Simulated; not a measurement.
## A barrier at the coupled-cluster level

Start structure (C3H8O, singlet), relaxed at PBE0-D4/def2-TZVP:

O1  (-1.132, -0.303, -0.158)
C2  (-0.506, -1.080, -1.140)
C3  (-0.379, 0.815, 0.249)
H4  (-1.072, 1.444, 0.814)
H5  (-0.059, 1.389, -0.635)
C6  (0.820, 0.468, 1.109)
H7  (1.568, -0.107, 0.559)
H8  (1.303, 1.383, 1.462)
H9  (0.509, -0.114, 1.979)
H10  (0.393, -1.588, -0.768)
H11  (-1.222, -1.837, -1.460)
H12  (-0.223, -0.471, -2.012)
(Å)

The step: C₃H₈O (CCOC) → CH₄O ([CH3][OH]) + C₂H₄ (C=C); bonds formed: O1–H9; bonds broken: O1–C3, C6–H9. Program: an electronic-structure code. Basis: def2-TZVPP and def2-QZVPP. Cores are frozen in the correlated methods. Extrapolation: Hartree–Fock as exp(−7.88 √X), correlation as X^−2.97. Energies below are by CCSD(T) at an estimated basis limit (MP2 extrapolated from triple and quadruple zeta, plus CCSD(T) − MP2 in triple zeta).

Q: What are the electronic barrier and the energy of the step, from the start structure to the end structure? (An estimate is asked for; the value comes from the calculation.)

A: The calculation gives: Barrier 292.2 kJ/mol; step energy 62.5 kJ/mol (uphill); reverse barrier, their difference, 229.6 kJ/mol. Barrier and step energy count from the start structure, the reverse barrier from the end structure.

The saddle point: One imaginary mode of 1848i cm⁻¹.
| pair | start (Å) | saddle (Å) | end (Å) |
| --- | --- | --- | --- |
| O1–H9 | 2.70 | 1.23 | 0.96 |
| O1–C3 | 1.41 | 1.83 | 3.36 |
| C6–H9 | 1.09 | 1.45 | 2.43 |

Zero-point energy (harmonic, PBE0-D4): ZPE is 284.5 kJ/mol at the start and 264.0 kJ/mol at the saddle, so the barrier goes from 292.2 to 271.7 kJ/mol.

First-order rate constant out of the start structure at 698 K by transition-state theory, with harmonic vibrational free energies alone and no tunnelling: ΔA‡ = 271.5 kJ/mol, so k = (kB T/h) exp(−ΔA‡/kB T) ≈ 10^-7 s⁻¹ (an order of magnitude at best: rotation, the number of equivalent paths and anharmonicity are left out).

The T1 diagnostic stays at or below 0.017.

Labels in which every atom is bracketed show which atoms are joined, not bond orders.

For scale, one of the runs: CCSD(T)/def2-TZVPP, 236 basis functions (an equivalent command: `dft run in.yaml --threads 4`). Hardware: 4 CPU threads, shared host. Wall time 100 s; peak host memory 4.6 GiB.
